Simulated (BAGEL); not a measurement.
# C2H8Si (SMILES CC[SiH3]): B3LYP/6-31G(d) (density fitting with qzvpp-jkfit, spherical functions)

What is the energy change on altering one bond length of C2H8Si at B3LYP/6-31G* (density fitting with qzvpp-jkfit, spherical functions)? 

Program for the calculation: BAGEL 1.2.2.

1 further run of the same task is left out (set aside as unsound or not needed).

**1. The system as given**

C2H8Si has 11 atoms, charge 0, and is taken as a singlet. SMILES: `CC[SiH3]`. The coordinates come from a PBE0-D4/def2-TZVP relaxation.

Bond lengths: C1–C2 1.526 Å, C2–Si3 1.876 Å, C1–H4 1.093 Å, C1–H5 1.093 Å, C1–H6 1.093 Å, C2–H7 1.095 Å, C2–H8 1.095 Å, Si3–H9 1.489 Å, Si3–H10 1.489 Å, Si3–H11 1.489 Å. Some angles: C1–C2–Si3 113.4°, C1–C2–H7 110.5°, C1–C2–H8 110.5°, Si3–C2–H7 108.1°, Si3–C2–H8 108.1°, C2–C1–H4 111.6°, C2–C1–H5 111.4°, C2–C1–H6 111.4°, C2–Si3–H9 110.4°, C2–Si3–H10 110.4°.

**2. A single-point energy at B3LYP/6-31G(d) (density fitting with qzvpp-jkfit, spherical functions)**

File input.json:

```json
{ "bagel" : [

{
  "title" : "molecule",
  "basis" : "6-31gs.json",
  "df_basis" : "qzvpp-jkfit",
  "angstrom" : "true",
  "geometry" : [
    { "atom" : "C", "xyz" : [   -0.823500,    1.066900,   -0.423600 ] },
    { "atom" : "C", "xyz" : [   -0.543200,   -0.415600,   -0.195700 ] },
    { "atom" : "Si", "xyz" : [    1.152600,   -0.749700,    0.534600 ] },
    { "atom" : "H", "xyz" : [   -1.817400,    1.227700,   -0.849000 ] },
    { "atom" : "H", "xyz" : [   -0.097100,    1.509100,   -1.110400 ] },
    { "atom" : "H", "xyz" : [   -0.771600,    1.630900,    0.511400 ] },
    { "atom" : "H", "xyz" : [   -0.623600,   -0.969900,   -1.137000 ] },
    { "atom" : "H", "xyz" : [   -1.293700,   -0.848800,    0.474400 ] },
    { "atom" : "H", "xyz" : [    1.294200,   -0.066500,    1.850500 ] },
    { "atom" : "H", "xyz" : [    2.217400,   -0.232700,   -0.369400 ] },
    { "atom" : "H", "xyz" : [    1.371100,   -2.208500,    0.734800 ] }
  ]
},
{ "title" : "ks", "xc_func" : "b3lyp" },
{ "title" : "print", "file" : "orbitals.molden", "orbitals" : "true" }

]}
```

The basis set 6-31G* is read from a file made from the Basis Set Exchange's data (not shown).

On the command line:

```
$ BAGEL_NUM_THREADS=1 BAGEL input.json > input.out
```

The log of the run:

```text
* using 1 threads per process

  ===============================================================
  ===============================================================

  *** Geometry ***

  { "atom" : "C", "xyz" : [     -1.556189,      2.016149,     -0.800488 ] },
  { "atom" : "C", "xyz" : [     -1.026499,     -0.785370,     -0.369819 ] },
  { "atom" : "Si", "xyz" : [      2.178098,     -1.416728,      1.010248 ] },
  { "atom" : "H", "xyz" : [     -3.434388,      2.320017,     -1.604377 ] },
  { "atom" : "H", "xyz" : [     -0.183492,      2.851786,     -2.098352 ] },
  { "atom" : "H", "xyz" : [     -1.458113,      3.081954,      0.966406 ] },
  { "atom" : "H", "xyz" : [     -1.178433,     -1.832845,     -2.148619 ] },
  { "atom" : "H", "xyz" : [     -2.444739,     -1.604000,      0.896486 ] },
  { "atom" : "H", "xyz" : [      2.445684,     -0.125667,      3.496938 ] },
  { "atom" : "H", "xyz" : [      4.190279,     -0.439739,     -0.698065 ] },
  { "atom" : "H", "xyz" : [      2.591003,     -4.173460,      1.388571 ] },

  Number of auxiliary basis functions:      422

  Since a DF basis is specified, we compute 2- and 3-index integrals:
    o Being stored without compression. Storage requirement is 0.013 GB

  Number of basis functions:       62
  Number of electrons      :       34

    * METHOD: MOLECULE                             0.17

  *** Kohn-Sham DFT ***

    * Removing 19858 points whose weight is below 1.00e-10
    * Grid points: 144108

  === Nuclear Repulsion ===
   112.7315755573

       - DIIS with orbital gradients will be used.

  === KS iteration (b3lyp / 6-31gs.json) ===
      0       -347.22631919          0.15780136           0.30
      1       -352.25222073          0.11917269           0.30
      2       -343.86005508          0.18614791           0.29
      3       -366.76676303          0.11685029           0.29
      4       -369.40900232          0.06113077           0.29
      5       -370.01203439          0.04239622           0.30
      6       -370.39530124          0.01877642           0.30
      7       -370.50731320          0.00538763           0.30
      8       -370.51679066          0.00140615           0.30
      9       -370.51736989          0.00017783           0.29
     10       -370.51738017          0.00004731           0.29
     11       -370.51738110          0.00000801           0.29
     12       -370.51738112          0.00000283           0.29
     13       -370.51738112          0.00000057           0.29
     14       -370.51738112          0.00000010           0.30
     15       -370.51738112          0.00000005           0.29
     16       -370.51738112          0.00000001           0.30
    * SCF iteration converged.

    * Permanent dipole moment:
           (    0.315736,    -0.051388,     0.135216) a.u.

    * METHOD: KS                                   5.78

    * METHOD: PRINT                                0.01

  ===============================================================
```

It took 6.3 s on 1 thread of Arm Neoverse V1, shared host; peak memory 0.42 GiB.

**3. The distorted shape**

File dft.json:

```json
{ "bagel": [

{
  "title": "molecule",
  "basis": "6-31gs.json",
  "df_basis": "qzvpp-jkfit",
  "angstrom": true,
  "geometry": [
    { "atom": "C", "xyz": [      -0.894296,       0.725322,      -1.081509 ] },
    { "atom": "C", "xyz": [      -0.613996,      -0.757178,      -0.853609 ] },
    { "atom": "Si", "xyz": [       1.081804,      -1.091278,      -0.123309 ] },
    { "atom": "H", "xyz": [      -1.888196,       0.886122,      -1.506909 ] },
    { "atom": "H", "xyz": [      -0.167896,       1.167522,      -1.768309 ] },
    { "atom": "H", "xyz": [      -0.842396,       1.289322,      -0.146509 ] },
    { "atom": "H", "xyz": [      -0.694396,      -1.311478,      -1.794909 ] },
    { "atom": "H", "xyz": [      -1.364496,      -1.190378,      -0.183509 ] },
    { "atom": "H", "xyz": [       1.294200,      -0.066500,       1.850500 ] },
    { "atom": "H", "xyz": [       2.146604,      -0.574278,      -1.027309 ] },
    { "atom": "H", "xyz": [       1.300304,      -2.550078,       0.076891 ] }
  ]
},

{ "title": "ks", "xc_func": "b3lyp" },

{ "title": "print", "file": "orbitals.molden", "orbitals": true }

]}
```

The basis set 6-31G* is read from a file made from the Basis Set Exchange's data (not shown).

On the command line:

```
$ BAGEL_NUM_THREADS=1 BAGEL dft.json > dft.out
```

The log of the run:

```text
* using 1 threads per process

  ===============================================================
  ===============================================================

  *** Geometry ***

  { "atom" : "C", "xyz" : [     -1.689975,      1.370660,     -2.043756 ] },
  { "atom" : "C", "xyz" : [     -1.160284,     -1.430859,     -1.613087 ] },
  { "atom" : "Si", "xyz" : [      2.044313,     -2.062217,     -0.233020 ] },
  { "atom" : "H", "xyz" : [     -3.568173,      1.674528,     -2.847645 ] },
  { "atom" : "H", "xyz" : [     -0.317277,      2.206297,     -3.341620 ] },
  { "atom" : "H", "xyz" : [     -1.591898,      2.436465,     -0.276862 ] },
  { "atom" : "H", "xyz" : [     -1.312218,     -2.478334,     -3.391886 ] },
  { "atom" : "H", "xyz" : [     -2.578524,     -2.249488,     -0.346782 ] },
  { "atom" : "H", "xyz" : [      2.445684,     -0.125667,      3.496938 ] },
  { "atom" : "H", "xyz" : [      4.056494,     -1.085228,     -1.941333 ] },
  { "atom" : "H", "xyz" : [      2.457218,     -4.818949,      0.145303 ] },

  Number of auxiliary basis functions:      422

  Since a DF basis is specified, we compute 2- and 3-index integrals:
    o Being stored without compression. Storage requirement is 0.013 GB

  Number of basis functions:       62
  Number of electrons      :       34

    * METHOD: MOLECULE                             0.16

  *** Kohn-Sham DFT ***

    * Removing 19272 points whose weight is below 1.00e-10
    * Grid points: 144694

  === Nuclear Repulsion ===
   110.5775931752

       - DIIS with orbital gradients will be used.

  === KS iteration (b3lyp / 6-31gs.json) ===
      0       -346.88196170          0.15583406           0.31
      1       -351.85129760          0.11878085           0.30
      2       -343.47413567          0.17978322           0.29
      3       -366.81046422          0.11262755           0.29
      4       -369.20267323          0.06362517           0.29
      5       -369.79873486          0.04720597           0.30
      6       -370.26716027          0.02228856           0.30
      7       -370.42108430          0.00735354           0.30
      8       -370.44107613          0.00322408           0.30
      9       -370.44661245          0.00055570           0.30
     10       -370.44674671          0.00012387           0.30
     11       -370.44675137          0.00000853           0.30
     12       -370.44675139          0.00000339           0.29
     13       -370.44675140          0.00000059           0.29
     14       -370.44675140          0.00000018           0.30
     15       -370.44675140          0.00000009           0.30
     16       -370.44675140          0.00000003           0.30
     17       -370.44675140          0.00000001           0.30
    * SCF iteration converged.

    * Permanent dipole moment:
           (    0.416273,     0.163961,     0.619415) a.u.

    * METHOD: KS                                   6.10

    * METHOD: PRINT                                0.01

  ===============================================================
```

Run time: 6.6 s. Hardware: 1 thread of Arm Neoverse V1, shared host; peak memory 0.42 GiB.

**4. What came out**

At B3LYP/6-31G* (density fitting with qzvpp-jkfit, spherical functions):

| quantity | value |
| --- | --- |
| first shape: total energy | -370.51738 Eh |
| first shape: dipole moment | 0.88 D |
| first shape: HOMO energy | -8.17 eV |
| first shape: LUMO energy | 1.16 eV |
| first shape: HOMO–LUMO gap | 9.33 eV |
| distorted shape: total energy | -370.44675 Eh |
| distorted shape: dipole moment | 1.94 D |
| distorted shape: HOMO energy | -7.33 eV |
| distorted shape: LUMO energy | -0.99 eV |
| distorted shape: HOMO–LUMO gap | 6.34 eV |
| energy change with the Si3–H9 bond stretched from 1.489 to 2.234 Å | 1.922 eV |

What this shows: With the Si3–H9 bond stretched from 1.489 to 2.234 Å the energy rises by 1.92 eV (44 kcal/mol). The first shape isn't relaxed at this level, so the change isn't measured from a minimum.
